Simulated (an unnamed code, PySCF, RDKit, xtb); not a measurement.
# CSOF−: from the formula to a structure

Task: start from the formula CSOF− (charge -1), draw up candidate structures, narrow them down in stages, and characterise the one that lies lowest at 298.15 K.

Plan: many cheap relaxations first (GFN2-xTB), then density-functional screening, relaxation at r2SCAN-D4/def2-SVPD, vibrations and a final energy. The numbers are computed, not measured.

3 further runs of the same task are left out: 1 that didn't finish, 2 set aside as unsound or not needed.

### 1 Possible bonding patterns

All bonding patterns within simple valence rules are listed by program: one Lewis structure each, at most two rings and one unusual centre or charged pair. O–O, O–halogen and N–halogen bonds and N–N–N chains are not drawn. That gives 8 candidates.

```csv
label,SMILES,spin
c032,O=C(F)[S-],singlet
c044,F[S@@]1=[C-]O1,singlet
c099,F[c-]1os1,singlet
c247,O=[C-]SF,singlet
c250,[C-]#S(=O)F,singlet
c493,F[C]O[S-],triplet
c906,F[C]O[S-],singlet
c937,[O-]S#CF,singlet
```

Candidates are built by distance geometry, with a force field where one applies, in up to four conformers (letters a to d). 10 starts with atoms placed at random are added, to find patterns that the rules miss.

### 2 Cheap relaxation of all starts

All 18 starts are relaxed the same way. One of them, c493a (enumerated, embedded by distance geometry and MMFF94), in full:

start.xyz

```xyz
4
c493a
C     -2.608046     0.441660    -0.682094
F     -1.829374    -0.018530    -1.692568
O     -3.342064     0.848407     0.347046
S     -2.940182     2.401415     0.739803
```

Command:

```
$ xtb start.xyz --gfn 2 --opt --chrg -1 --uhf 2
```

Standard output, cut to the lines that bear on the results:

```text
* xtb version 6.7.1
[...]
          :  # basis functions                  22          :
[...]
          :  # electrons                        24          :
[...]
          :  Hamiltonian                  GFN2-xTB          :
[...]
          :  net charge                         -1          :
          :  unpaired electrons                  2          :
[...]
   *** convergence criteria satisfied after 12 iterations ***
[...]
   *** GEOMETRY OPTIMIZATION CONVERGED AFTER 80 ITERATIONS ***
[...]
   *** convergence criteria satisfied after 4 iterations ***
[...]
         ::                     SUMMARY                     ::
         :::::::::::::::::::::::::::::::::::::::::::::::::::::
         :: total energy             -14.293283931808 Eh    ::
         :: gradient norm              0.001090262268 Eh/a0 ::
         :: HOMO-LUMO gap              2.877012305100 eV    ::
         ::.................................................::
         :: SCC energy               -14.340008805189 Eh    ::
         :: -> isotropic ES            0.112971997347 Eh    ::
         :: -> anisotropic ES         -0.001066782276 Eh    ::
         :: -> anisotropic XC         -0.002283984077 Eh    ::
         :: -> dispersion             -0.000694615245 Eh    ::
         :: repulsion energy           0.046724873380 Eh    ::
         :: add. restraining           0.000000000000 Eh    ::
         :: total charge              -1.000000000000 e     ::
         :::::::::::::::::::::::::::::::::::::::::::::::::::::
[...]
        13        1.4687           -0.2263000              -6.1579 (HOMO)
        14                         -0.1205718              -3.2809 (LUMO)
[...]
     #   Z          covCN         q      C6AA      α(0)
     1   6 C        1.633     0.154    28.000     8.599
     2   9 F        0.778    -0.291    12.221     4.129
     3   8 O        0.856    -0.331    20.352     6.048
     4  16 S        0.000    -0.531   157.697    21.230
[...]
     #   Z sym  total        # sym  WBO       # sym  WBO       # sym  WBO
 ---------------------------------------------------------------------------
     1   6 C    2.870 --     3 O    1.997     2 F    0.873
     2   9 F    0.991 --     1 C    0.873     3 O    0.118
     3   8 O    2.115 --     1 C    1.997     2 F    0.118
     4  16 S    0.000
 ---------------------------------------------------------------------------
[...]
molecular dipole:
                 x           y           z       tot (Debye)
 q only:        5.743      -5.818      -2.560
   full:        5.934      -5.874      -2.647      22.263
molecular quadrupole (traceless):
[...]
          | TOTAL ENERGY              -14.293283931808 Eh   |
          | GRADIENT NORM               0.001090262268 Eh/α |
          | HOMO-LUMO GAP               2.877012305100 eV   |
           -------------------------------------------------
[...]
```

### 3 Distinct minima at GFN2-xTB

18 of the 18 relaxations converged; 9 ended on a minimum already found. 9 distinct structures remain:

```csv
label,start,SMILES after,spin,energy (kcal/mol),note
c032a,drawn,O=C(F)[S-],singlet,0.0,
c969,random and drawn,O=C=S.[F-],singlet,28.7,loosely bound
c006,random,O=C=S.[F-],singlet,38.8,fell apart
c356,random,O=[C-]SF,singlet,71.1,
c906a,drawn,[F][C][O][S] ‡,singlet,71.3,
c099a,drawn,F[c-]1os1,singlet,73.2,
c762,random and drawn,[O-]S#CF,singlet,89.0,
c493a,drawn,[O][C][F].[S] ‡,triplet,96.9,fell apart
c736,random and drawn,[C]1[O][S]1.[F] ‡,singlet,111.9,fell apart
```

‡ marks the bonded skeleton alone, with all bonds drawn single: no Lewis structure was assigned that passes a check against the bond lengths.

GFN2-xTB has no spin polarisation, so it can't rank spin states and is rough for open shells.

### 4 Screening with a density functional

A choice of the minima (the low ones first, few conformers of a pattern, up to a cap) and the lowest that fell apart get a single point at r2SCAN-D4/def2-SVPD on the tight-binding geometry, and one at HF/STO-3G for comparison. The lowest singlets are also tried as triplets at the same geometry (label ending in t). The first, c032a:

input.yaml

```yaml
crystal:
  periodic: [false, false, false]
  atoms:
    - {symbol: C, position_ang: [-2.584302, 0.961937, -0.404817]}
    - {symbol: F, position_ang: [-2.944052, -0.407352, -0.113233]}
    - {symbol: O, position_ang: [-1.758770, 1.079130, -1.268337]}
    - {symbol: S, position_ang: [-3.403111, 2.046726, 0.528470]}
basis:
  gaussian:
    orbitals: def2-SVPD
total_charge: -1
hamiltonian:
  xc: r2scan
  dispersion: d4
scf:
  lower_state_search: "off"
```

Command:

```
$ dft run input.yaml --threads 1 --pin off --max-ram 2610MiB --events-out events.jsonl --progress --plain --runs-dir runs
```

Standard output, cut to the lines that bear on the results:

```text
Warning: RAYON_NUM_THREADS=1 ignored (pool sized by the plan → 1); use --threads N
Functional definition: r2SCAN
  name "r2SCAN"
[...]
809 factors; their error is unknown
[...]
mean field -16627.75755919 eV, -611.0588196012 hartree, gradient 6.6e-6 eV, S^2 0.000000; 0 other end points of the search recorded, 0 dependent functions left out
reference -16627.75757168 eV, -611.0588200604 hartree; 20, 20 occupied and 73, 73 virtual orbitals, 809 factors
Total energy: -16627.77621106 eV, -611.0595050449 hartree
Checks for a lower state left out: stability, starts, cluster_reference, orbital_swaps, neighbouring_geometries, increment
```

Run time: 5.1 s. Hardware: 1 thread of AMD EPYC (Zen 3), shared host.

Relative energies in kcal/mol, each column from its lowest structure that stays in one piece:

| label | SMILES | spin | GFN2-xTB | HF/STO-3G | r2SCAN-D4/def2-SVPD |
| --- | --- | --- | --- | --- | --- |
| c032a | O=C(F)[S-] | singlet | 0.0 | 0.0 | 0.0 |
| c969 | O=C=S.[F-] | singlet | 28.7 | 132.7 | 23.0 |
| c006 | O=C=S.[F-] | singlet | 38.8 | 154.4 | 42.6 |
| c356 | O=[C-]SF | singlet | 71.1 | 79.1 | 72.3 |
| c906a | [F][C][O][S] ‡ | singlet | 71.3 | 56.7 | 84.5 |
| c032at | O=C(F)[S-] | triplet | – | – | 98.6 |
| c969t | O=C=S.[F-] | triplet | – | – | 113.6 |
| c356t | O=[C-]SF | triplet | – | – | 129.6 |

‡ marks the bonded skeleton alone, with all bonds drawn single: no Lewis structure was assigned that passes a check against the bond lengths.

### 5 Relaxing the best candidates

3 candidates are relaxed at r2SCAN-D4/def2-SVPD (chosen among the lowest in one piece). The first, c032a:

input.yaml

```yaml
crystal:
  periodic: [false, false, false]
  atoms:
    - symbol: C
      position_ang: [-2.584302, 0.961937, -0.404817]
    - symbol: F
      position_ang: [-2.944052, -0.407352, -0.113233]
    - symbol: O
      position_ang: [-1.758770, 1.079130, -1.268337]
    - symbol: S
      position_ang: [-3.403111, 2.046726, 0.528470]
basis:
  gaussian:
    orbitals: def2-SVPD
total_charge: -1
hamiltonian:
  xc: r2scan
  dispersion: d4
scf:
  lower_state_search: off
relax:
  f_tol: 0.003
```

Command:

```
$ dft run input.yaml --threads 1 --pin off --max-ram 2610MiB --events-out events.jsonl --progress --plain --runs-dir runs
```

Standard output, cut to the lines that bear on the results:

```text
Warning: RAYON_NUM_THREADS=1 ignored (pool sized by the plan → 1); use --threads N
[...]
[... 2 set-up lines as earlier in the session ...]
[...]
809 factors; their error is unknown
[...]
mean field -16627.75755907 eV, -611.0588195969 hartree, gradient 8.4e-6 eV, S^2 0.000000; 0 other end points of the search recorded, 0 dependent functions left out
[...]
reference -16627.75757156 eV, -611.0588200560 hartree; 20, 20 occupied and 73, 73 virtual orbitals, 809 factors
relax step   1: F+E_penalty+E_count = -16627.77619845 eV  Δ(F+E_penalty+E_count) = +0.000e0 eV  max|allowed force component| = 1.054e0 eV/Å  Δτ_max = 0.0000 Å  (17 SCF iters, accepted)
[...]
relax step   6: F+E_penalty+E_count = -16627.82105213 eV  Δ(F+E_penalty+E_count) = -2.791e-4 eV  max|allowed force component| = 5.075e-3 eV/Å  Δτ_max = 0.0037 Å  (23 SCF iters, accepted)
[...]
relax step   7: F+E_penalty+E_count = -16627.82105338 eV  Δ(F+E_penalty+E_count) = -1.248e-6 eV  max|allowed force component| = 1.598e-3 eV/Å  Δτ_max = 0.0003 Å  (13 SCF iters, accepted)
Total energy: -16627.82106590 eV, -611.0611534297 hartree
Atom 0 at    -2.579191     0.954660    -0.410761 Å, force    -0.000105    -0.001598    -0.000134 eV/Å
Atom 1 at    -2.937997    -0.407262    -0.119439 Å, force    -0.000066     0.000958     0.000171 eV/Å
Atom 2 at    -1.747748     1.063970    -1.280923 Å, force     0.000328     0.000499    -0.000253 eV/Å
Atom 3 at    -3.425299     2.069073     0.553206 Å, force    -0.000156     0.000141     0.000217 eV/Å
Dipole moment:     0.004389    -0.223342    -0.018929 e Å
Checks for a lower state left out: stability, starts, cluster_reference, orbital_swaps, neighbouring_geometries, increment
```

It took 39 s on 1 thread of AMD EPYC (Zen 3), shared host.

Energy change by step (eV): 0.0000, -0.0333, -0.0089, -0.0440, -0.0446, -0.0449, -0.0449.

After the run. Bond lengths: C1–F2 1.438 Å, C1–O3 1.208 Å, C1–S4 1.699 Å. Angles: F2–C1–O3 113.8°, F2–C1–S4 112.5°, O3–C1–S4 133.8°.

### 6 Ranking at r2SCAN-D4/def2-SVPD

```
label     spin  r2SCAN-D4/def2-SVPD (kcal/mol)  r2SCAN-D4/def2-SVPD, relaxed (kcal/mol)  time                          note
c032a  singlet                             0.0                                      0.0  39 s                              
 c969  singlet                            23.0                                     20.7  61 s       fell apart (O=C=S.[F-])
 c356  singlet                            72.3                                     63.4  67 s  fell apart (F[S-].[C-]#[O+])
```

c032a: Bond lengths: C1–F2 1.438 Å, C1–O3 1.208 Å, C1–S4 1.699 Å. Angles: F2–C1–O3 113.8°, F2–C1–S4 112.5°, O3–C1–S4 133.8°.

c969: Bond lengths: C1–O3 1.184 Å, C1–S4 1.597 Å. Angles: O3–C1–S4 180.0°. A long bond or contact: F2–S4 2.257 Å.

c356: Bond lengths: C1–O3 1.155 Å, F2–S4 1.742 Å. A long bond or contact: C1–S4 2.603 Å.

### 7 Harmonic analysis of the finalists

The lowest few in one piece go on as finalists (c969, c356 drop out). Harmonic vibrations at r2SCAN-D4/def2-SVPD test each finalist and give the zero-point energy and the thermal terms. The first, c032a:

input.yaml

```yaml
crystal:
  periodic: [false, false, false]
  atoms:
    - symbol: C
      position_ang: [-2.579191, 0.954660, -0.410761]
    - symbol: F
      position_ang: [-2.937997, -0.407262, -0.119439]
    - symbol: O
      position_ang: [-1.747748, 1.063970, -1.280923]
    - symbol: S
      position_ang: [-3.425299, 2.069073, 0.553206]
basis:
  gaussian: {orbitals: def2-SVPD}
total_charge: -1
hamiltonian: {xc: r2scan, dispersion: d4}
scf: {lower_state_search: off}
phonons: {}
```

Command:

```
$ dft run input.yaml --threads 1 --pin off --max-ram 2610MiB --events-out events.jsonl --progress --plain --runs-dir runs
```

Standard output, cut to the lines that bear on the results:

```text
Warning: RAYON_NUM_THREADS=1 ignored (pool sized by the plan → 1); use --threads N
[... 2 set-up lines as earlier in the session ...]
[...]
809 factors; their error is unknown
[...]
mean field -16627.80244172 eV, -611.0604690039 hartree, gradient 9.3e-6 eV, S^2 0.000000; 0 other end points of the search recorded, 0 dependent functions left out
[...]
reference -16627.80245424 eV, -611.0604694639 hartree; 20, 20 occupied and 73, 73 virtual orbitals, 809 factors
[...]
809 factors; their error is unknown
mean field -16627.80228663 eV, -611.0604633046 hartree, gradient 1.0e-6 eV, S^2 0.000000; 0 other end points of the search recorded, 0 dependent functions left out
[...]
reference -16627.80229915 eV, -611.0604637647 hartree; 20, 20 occupied and 73, 73 virtual orbitals, 809 factors
[...]
809 factors; their error is unknown
[...]
809 factors; their error is unknown
mean field -16627.80240727 eV, -611.0604677379 hartree, gradient 2.3e-6 eV, S^2 0.000000; 0 other end points of the search recorded, 0 dependent functions left out
[...]
reference -16627.80241979 eV, -611.0604681979 hartree; 20, 20 occupied and 73, 73 virtual orbitals, 809 factors
Total energy: -16627.82106199 eV, -611.0611532862 hartree
Atom 0 at    -2.579191     0.954660    -0.410761 Å, force    -0.000055    -0.001605    -0.000187 eV/Å
Atom 1 at    -2.937997    -0.407262    -0.119439 Å, force    -0.000058     0.000982     0.000164 eV/Å
Atom 2 at    -1.747748     1.063970    -1.280923 Å, force     0.000312     0.000459    -0.000240 eV/Å
Atom 3 at    -3.425299     2.069073     0.553206 Å, force    -0.000199     0.000163     0.000263 eV/Å
Dipole moment:     0.004388    -0.223343    -0.018928 e Å
Vibrations: 399.95 524.98 658.21 666.84 899.59 1746.89 cm⁻¹, zero-point energy 0.303542 eV
Checks for a lower state left out: stability, starts, cluster_reference, orbital_swaps, neighbouring_geometries, increment
```

Run time: 2 min. Hardware: 1 thread of AMD EPYC (Zen 3), shared host.

### 8 Zero-point energy and free-energy terms

At 298.15 K and 1 atm, ideal gas, rigid rotor and harmonic oscillator:

```csv
label,SMILES,spin,point group,lowest mode (cm⁻¹),zero-point (kcal/mol),G − E (kcal/mol)
c032a,O=C(F)[S-],singlet,Cs,400,7.0,-9.9
```

### 9 Last filter: a higher level

Single points at CCSD(T)/def2-SVPD + MP2/def2-TZVPPD - MP2/def2-SVPD on the refined geometries decide the order.

c032a, CCSD(T)/def2-SVPD:

input.yaml, as its differences from that of step 7:

```diff
@@ -12,6 +12,7 @@
 basis:
-  gaussian: {orbitals: def2-SVPD}
+  gaussian:
+    orbitals: def2-SVPD
 total_charge: -1
-hamiltonian: {xc: r2scan, dispersion: d4}
-scf: {lower_state_search: off}
-phonons: {}
+correlation:
+  method: ccsd_t
+  frozen_orbitals: {C: 1, O: 1, F: 1, S: 5}
```

Command:

```
$ dft run input.yaml --threads 1 --pin off --max-ram 2610MiB --events-out events.jsonl --progress --plain --runs-dir runs
```

Standard output, cut to the lines that bear on the results:

```text
Warning: RAYON_NUM_THREADS=1 ignored (pool sized by the plan → 1); use --threads N
Functional definition: HF
  name "HF"
[...]
891 factors; integrals over basis functions are off by at most 9.0e-4 eV
[...]
mean field -16584.80947478 eV, -609.4805066104 hartree, gradient 2.1e-6 eV, S^2 0.000000; 0 other end points of the search recorded, 0 dependent functions left out
8 core orbitals not correlated: weight in the atoms' cores, before any rotation towards them, 1.000 or more for the frozen orbitals, at most 0.000 for the correlated occupied ones
reference -16584.80947478 eV, -609.4805066104 hartree; 12, 12 occupied and 73, 73 virtual orbitals, 891 factors
second order -18.05634679 eV of doubles, -0.00000000 eV of singles
cycle   1  -17.68438687 eV  change    3.7e-1 eV  update   1.3e-1
[...]
cycle  11  -18.33312997 eV  change    2.1e-5 eV  update   8.8e-6
perturbative correction -0.70933360 eV, -0.0260675291 hartree
Total energy: -16603.85193835 eV, -610.1803042392 hartree
```

It took 20 s on 1 thread of AMD EPYC (Zen 3), shared host.

### 10 c032a at MP2/def2-TZVPPD

input.yaml

```yaml
crystal:
  periodic: [false, false, false]
  atoms:
    - {symbol: C, position_ang: [-2.579191, 0.954660, -0.410761]}
    - {symbol: F, position_ang: [-2.937997, -0.407262, -0.119439]}
    - {symbol: O, position_ang: [-1.747748, 1.063970, -1.280923]}
    - {symbol: S, position_ang: [-3.425299, 2.069073, 0.553206]}
basis:
  gaussian:
    orbitals: def2-TZVPPD.json
total_charge: -1
correlation:
  method: mp2
  frozen_orbitals: {C: 1, O: 1, F: 1, S: 5}
```

The basis set def2-TZVPPD is read from a file made from the Basis Set Exchange's data (not shown).

Command:

```
$ dft run input.yaml --threads 1 --pin off --max-ram 2610MiB --events-out events.jsonl --progress --plain --runs-dir runs
```

Standard output:

```text
Warning: RAYON_NUM_THREADS=1 ignored (pool sized by the plan → 1); use --threads N
[... 2 set-up lines as earlier in the session ...]
  exchange = exact_x
  correlation = 0
1047 factors; integrals over basis functions are off by at most 6.0e-4 eV
mean field evaluation 1: about -16591.0758 eV, gradient 4.1e1 eV
mean field evaluation 2: about -16591.2125 eV, gradient 4.2e1 eV
mean field evaluation 4: about -16595.0914 eV, gradient 3.5e0 eV
mean field evaluation 8: about -16595.1527 eV, gradient 5.5e-1 eV
mean field evaluation 16: about -16595.1548 eV, gradient 2.3e-6 eV
mean field -16595.15482935 eV, -609.8606913788 hartree, gradient 2.3e-6 eV, S^2 0.000000; 0 other end points of the search recorded, 0 dependent functions left out
8 core orbitals not correlated: weight in the atoms' cores, before any rotation towards them, 1.000 or more for the frozen orbitals, at most 0.000 for the correlated occupied ones
reference -16595.15482935 eV, -609.8606913788 hartree; 12, 12 occupied and 148, 148 virtual orbitals, 1047 factors
second order -22.33284778 eV of doubles, -0.00000000 eV of singles
Total energy: -16617.48767713 eV, -610.6814083970 hartree
```

Wall time 9.6 s (1 thread of AMD EPYC (Zen 3), shared host).

### 11 Free energies and the winner

Energies in kcal/mol from c032a; G adds the thermal terms to the CCSD(T)/def2-SVPD + MP2/def2-TZVPPD - MP2/def2-SVPD energy. The columns left of the relaxed level are at the tight-binding geometries.

```
label      SMILES     spin  GFN2-xTB  HF/STO-3G  r2SCAN-D4/def2-SVPD  r2SCAN-D4/def2-SVPD, relaxed  HF/def2-SVPD  MP2/def2-SVPD  CCSD(T)/def2-SVPD + MP2/def2-TZVPPD - MP2/def2-SVPD    G  share at equilibrium     T1
c032a  O=C(F)[S-]  singlet       0.0        0.0                  0.0                           0.0           0.0            0.0                                                  0.0  0.0               100.0 %  0.019
```

Lowest found: c032a, `O=C(F)[S-]`, a singlet of point group Cs. Bond lengths: C1–F2 1.438 Å, C1–O3 1.208 Å, C1–S4 1.699 Å. Angles: F2–C1–O3 113.8°, F2–C1–S4 112.5°, O3–C1–S4 133.8°.

```xyz
4

C    -2.5792    0.9547   -0.4108
F    -2.9380   -0.4073   -0.1194
O    -1.7477    1.0640   -1.2809
S    -3.4253    2.0691    0.5532
```

### 12 Density, orbitals and dipole (PBE0/def2-TZVPD)

input.yaml

```yaml
crystal:
  periodic: [false, false, false]
  atoms:
    - symbol: C
      position_ang: [-2.579191, 0.954660, -0.410761]
    - symbol: F
      position_ang: [-2.937997, -0.407262, -0.119439]
    - symbol: O
      position_ang: [-1.747748, 1.063970, -1.280923]
    - symbol: S
      position_ang: [-3.425299, 2.069073, 0.553206]
basis:
  gaussian:
    orbitals: def2-TZVPD
total_charge: -1
hamiltonian:
  xc: pbe0
output: {forces: true, orbitals: {seedname: orbitals}}
```

Command:

```
$ dft run input.yaml --threads 1 --pin off --max-ram 2610MiB --events-out events.jsonl --progress --plain --runs-dir runs
```

Standard output, cut to the lines that bear on the results:

```text
Warning: RAYON_NUM_THREADS=1 ignored (pool sized by the plan → 1); use --threads N
Functional definition: PBE0
  name "PBE0"
[...]
870 factors; their error is unknown
[...]
mean field -16631.56806152 eV, -611.1988529792 hartree, gradient 1.6e-5 eV, S^2 0.000000; 0 other end points of the search recorded, 0 dependent functions left out
[...]
reference -16631.56810029 eV, -611.1988544041 hartree; 20, 20 occupied and 143, 143 virtual orbitals, 870 factors
Total energy: -16631.56810029 eV, -611.1988544041 hartree
Atom 0 at    -2.579191     0.954660    -0.410761 Å, force     0.213950    -0.181684    -0.237500 eV/Å
Atom 1 at    -2.937997    -0.407262    -0.119439 Å, force     0.147410     0.513663    -0.122582 eV/Å
Atom 2 at    -1.747748     1.063970    -1.280923 Å, force    -0.523396    -0.103712     0.545597 eV/Å
Atom 3 at    -3.425299     2.069073     0.553206 Å, force     0.162036    -0.228267    -0.185515 eV/Å
Dipole moment:     0.002791    -0.216992    -0.016837 e Å
```

Run time: 12 s. Hardware: 1 thread of AMD EPYC (Zen 3), shared host.

(Continued in part 2 of 2.)
